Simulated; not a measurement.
Stretching the Li1–H2 bond in LiH (multiplicity 1 held). Energies count from the point at 1.591 Å.


Restricted levels (R-, RO-) in cc, def2 and unpolarised 6-31G sets keep to the state of the molecule at rest. U- levels take the lowest unrestricted solution at each point, which mixes spins at long bonds. Curves can end on different states.

Frozen-core correlation.

Programs: an electronic-structure code (Gaussian basis) for Hartree–Fock, density functionals and correlated methods.

Question: One of these levels gives 32.62 kcal/mol for the energy at R = 6.363 Å. Which?
(A) U-SCS-MP2/cc-pVDZ
(B) R-HF/cc-pVDZ
(C) U-HF/cc-pVDZ
(D) R-SCS-MP2/cc-pVDZ

Answer: C, U-HF/cc-pVDZ. The others give 109.37 (R-HF/cc-pVDZ), 66.99 (R-SCS-MP2/cc-pVDZ), 49.47 (U-SCS-MP2/cc-pVDZ)

Doubts at one or more of the structures used: a restricted determinant that unrestricted orbitals would lower (R-HF/cc-pVDZ, R-SCS-MP2/cc-pVDZ); a spin-contaminated determinant (U-HF/cc-pVDZ, U-SCS-MP2/cc-pVDZ).

The program is a first-principles code.
